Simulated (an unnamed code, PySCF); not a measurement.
Atomisation energy of organics with oxygen, in kcal/mol, species as SMILES. Terms: non-relativistic; 6-31G* and kin with 6d, 5d where marked; valence correlation only; UHF or UKS for open shells; no spin-orbit coupling; atomisation electronic, to ground-state atoms; no dispersion term unless named. CBS marks a two-point X^-3 extrapolation of the correlation energy; Hartree-Fock from the larger set. [CCSD(T)-MP2]/basis is that difference in the basis named. Ab initio and DFT rows: single points at B3LYP-D3(BJ) geometries (unnamed code).

RI-MP2/CBS(aug-cc-pVTZ,aug-cc-pVQZ)+[CCSD(T)-MP2]/aug-cc-pVTZ (unnamed code) is a level with limits of its own, not a measurement.

The rows were drawn at random among computed neutral closed-shell members with both values; the withheld row is one of them. Species whose geometry shows other bonds than their SMILES are left out. No case is left out for the size of its miss. Left out are saddle points of the reference geometry, anions that the best level run finds unbound, excited spin states, species near biochemistry, cases with under five habitual levels, runs that failed or whose electronic state is in doubt, and table entries that another table contradicts. Sets whose x spans too little for a line are not fitted. A multiple bond counts once.

| species | bonds (x) | M06-2X/6-31G* (5d) (PySCF) | RI-MP2/CBS(aug-cc-pVTZ,aug-cc-pVQZ)+[CCSD(T)-MP2]/aug-cc-pVTZ (unnamed code) | second minus first (y) |
|---|---|---|---|---|
| C1CO1 | 7 | 653.6 | 650.6 | -3.0 |
| O=CC [acetaldehyde] | 6 | 676.5 | 676.5 | 0.0 |
| CCO [ethanol] | 8 | 805.8 | 810.9 | 5.1 |
| COC=O [methyl formate] | 7 | 788.0 | 785.6 | -2.4 |
| COC | 8 | 800.0 | 798.6 | -1.4 |
| OC(C)=O | 7 | 800.5 | 802.6 | 2.1 |

Question: Fit the last column to a straight line in the number of bonds, and use it to estimate the value at RI-MP2/CBS(aug-cc-pVTZ,aug-cc-pVQZ)+[CCSD(T)-MP2]/aug-cc-pVTZ (unnamed code) for C[C@H]1CO1, which has 10 bonds and 954.2 kcal/mol at M06-2X/6-31G* (5d) (PySCF).

Answer: Means: x 7.167, y 0.067. Sums about the means: Sxx 2.8333, Sxy 3.6333. Slope b = Sxy/Sxx = 1.282, intercept a = mean y - b·mean x = -9.12; the rows scatter about the line by 2.66 (root mean square). Correction a + b·10 = 3.70 kcal/mol. Prediction for C[C@H]1CO1: 957.9 kcal/mol. It lies outside the range of the table, so the fit extrapolates. The value at RI-MP2/CBS(aug-cc-pVTZ,aug-cc-pVQZ)+[CCSD(T)-MP2]/aug-cc-pVTZ (unnamed code) is 949.4 kcal/mol, so the fit misses by +8.5 kcal/mol, against +4.8 kcal/mol without it. The fit is meant for species like these alone.
